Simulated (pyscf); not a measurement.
## Substitution at C: `[CH3][Ga]([CH3])[CH3]` + `[CH3]` [doublet] → `[CH3][CH3]` + `[CH3][Ga][CH3]` [doublet]

Gas phase, doublet surface, charge 0. Bonds broken: C1–Ga2. Bonds formed: C1–C14. Single points on ωB97X-D3(BJ)/def2-SVP structures (PySCF, gas phase).

Transition state (Å):

```xyz
17

C      0.9026    -0.0546    -0.7882
Ga    -0.8630     0.9382     0.0514
C     -2.4952    -0.1785     0.2584
C     -0.5238     2.3594     1.4003
H      0.8745    -0.4883     0.2235
H      1.5151     0.8252    -0.9783
H      0.4231    -0.5814    -1.6116
H     -2.5371    -0.6081     1.2746
H     -3.3959     0.4470     0.1373
H     -2.5515    -1.0028    -0.4690
H     -1.3144     3.1269     1.3441
H      0.4478     2.8596     1.2679
H     -0.5605     1.9350     2.4189
C      2.5764    -1.2602    -0.9970
H      2.9185    -1.0649    -2.0204
H      2.2255    -2.2886    -0.8452
H      3.2856    -0.9237    -0.2305
```

One imaginary mode, 1184i cm⁻¹; descent along it reached the two sides named.

| bond | change | reactant side (Å) | saddle | product side |
|---|---|---|---|---|
| C1–Ga2 | breaks | 1.973 | 2.193 | 3.2 |
| C1–C14 | forms | 4.2 | 2.073 | 1.528 |

Electronic energies relative to the separated reactants (kcal/mol):

| level | barrier | reaction energy | reverse barrier |
|---|---|---|---|
| ωB97X-D3(BJ)/def2-TZVP | 33.1 | -17.0 | 50.1 |
| PBE/def2-TZVP | 20.6 | -21.1 | 41.7 |
| r²SCAN/def2-TZVP | 25.8 | -16.1 | 41.8 |
| B3LYP-D3(BJ)/def2-TZVP | 26.4 | -19.3 | 45.7 |
| PBE0-D3(BJ)/def2-TZVP | 26.7 | -19.2 | 45.9 |
| M06-2X/def2-TZVP | 28.9 | -20.4 | 49.3 |
| ωB97M-D3(BJ)/def2-TZVP | 31.7 | -19.3 | 51.1 |
| HF/def2-TZVP | 50.1 | -13.8 | 63.9 |

With ωB97M-D3(BJ)/def2-TZVP energies and thermal terms (ideal gas, 1 atm, RRHO with modes under 100 cm⁻¹ raised to 100, one conformer, R ln 2 for chiral ones without a mode under 150 cm⁻¹), in kcal/mol:

```csv
T (K),ΔH‡,ΔG‡,ΔH
298,33.7,43.6,-15.2
600,33.7,53.6,-16.7
900,34.1,63.5,-17.5
1200,34.5,73.3,-18.0
```

One saddle was located; it need not be the lowest between these sides. The angle at the attacked C is 162°. Elements up to Kr have no core potential and no relativistic terms here.
